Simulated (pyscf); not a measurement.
propyne (HC≡C–CH₃) + hydrogen fluoride (HF) -> propyne (HC≡C–CH₃) + hydrogen fluoride (HF) (four-centre exchange; singlet surface; C–H, F–H broken, C–H, F–H formed). Optimised with ωB97X-D3(BJ)/def2-SVP in PySCF. MP2 and CC: frozen core, UHF for open shells. ΔMP2 is the change of the MP2 total energy from the triple- to the quadruple-zeta basis. Energies in kcal/mol from the separated reactants.

| level | barrier | reaction energy |
|---|---|---|
| B3LYP-D3(BJ)/def2-TZVP | 54.4 | 0.0 |
| ωB97M-D3(BJ)/def2-TZVP | 56.3 | 0.0 |
| HF/def2-TZVP | [?] | 0.0 |
| MP2/def2-QZVPP | 59.0 | 0.0 |
| CCSD/def2-TZVPP | 65.0 | 0.0 |
| CCSD(T)/def2-TZVPP | 60.8 | 0.0 |
| CCSD(T)/def2-TZVPP + ΔMP2(QZVPP) | [?] | 0.0 |

Question: What belongs in the gaps?

Answer: 
- HF/def2-TZVP, barrier: 80.7
- CCSD(T)/def2-TZVPP + ΔMP2(QZVPP), barrier: 61.0

On the reactant side the descent ends in a complex, 6.5 kcal/mol under the separated species and 64.0 kcal/mol under the saddle at ωB97X-D3(BJ)/def2-TZVP. On the product side the descent ends in a complex, 6.3 kcal/mol under the separated species and 63.8 kcal/mol under the saddle at ωB97X-D3(BJ)/def2-TZVP. At ωB97X-D3(BJ)/def2-TZVP the barrier from the zero used here is 57.5 kcal/mol. The same reactants have a lower exit, to H₂C=C=CH₂ + HF (barrier +45.4 kcal/mol at ωB97M-D3(BJ)/def2-TZVP, against +56.3 kcal/mol here). One saddle was located; it need not be the lowest between these sides. The CCSD(T) − MP2 part came from the unnamed code, without density fitting, on the same reference.
